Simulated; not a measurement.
The same path of AlH₆N (8 atoms, charge 0, multiplicity 1) was run twice with different band settings. Lost on the way: Al1–H2, N5–H8. Made: H2–H8.

Method: RKS PBE-D4/def2-mTZVP.

Relaxed end points:

```xyz
8
Properties=species:S:1:pos:R:3
Al 0.020 -0.037 0.161
H 0.175 0.806 1.530
H 1.308 -0.133 -0.809
H -1.441 -0.087 -0.526
N 0.070 -1.962 0.958
H -0.067 -2.675 0.234
H 0.967 -2.159 1.414
H -0.664 -2.099 1.661
```

```xyz
8
Properties=species:S:1:pos:R:3
Al 0.106 -0.710 -0.461
H -0.473 0.565 2.717
H 1.406 0.207 -0.585
H -1.349 -0.318 -0.987
N 0.296 -2.305 0.319
H -0.454 -2.981 0.454
H 1.170 -2.672 0.691
H -0.334 -0.133 2.474
```

Common settings: movable images 7; climbing image yes; optimiser quadratic models (default); start path through a guess of the saddle point; force threshold 0.05 eV/Å; iteration limit 60; end points relaxed.

| run | spring |
| --- | --- |
| 1 | 5.0 eV/Å² |
| 2 | 0.5 eV/Å² |

Q: What does each run give, and how far can it be trusted?

A: Run 1: converged after 24 iterations, highest image 1.289 eV above the first end. The profile has 2 maxima (images 1, 4) with wells between them (image 2): this band takes more than one step, which may be the mechanism or a detour left from its start path. Neighbouring images differ by up to 1.3 eV, so the band resolves the path poorly. A vibrational analysis at the climbing image gives one clearly imaginary mode, 1155i cm⁻¹: a first-order saddle point.
Run 2: converged after 17 iterations, highest image 1.289 eV above the first end. Another band between the same ends (7 images) ends at a top of the same energy, where a vibrational analysis finds 1 clearly imaginary mode.
The orbitals stay closed-shell, which can raise the energy where a bond breaks towards radicals; this wasn't checked here.

Wall-clock times: PBE-D4/def2-mTZVP relaxation (2 runs, 8 atoms), 4 to 8.9 s each; PBE-D4/def2-mTZVP vibrational analysis, 13 s; PBE-D4/def2-mTZVP path search (2 runs, 8 atoms), 49 to 65 s each. They ran on one thread of AMD EPYC 9R45 (Zen 5). Launch command: `dft run input.yaml --threads 1 --pin off --max-ram 2048MiB --backend cpu --events-out ev --progress --plain --runs-dir out`. The times give a sense of scale, and aren't a controlled comparison. The hosts were shared with other jobs. The program was a development build.
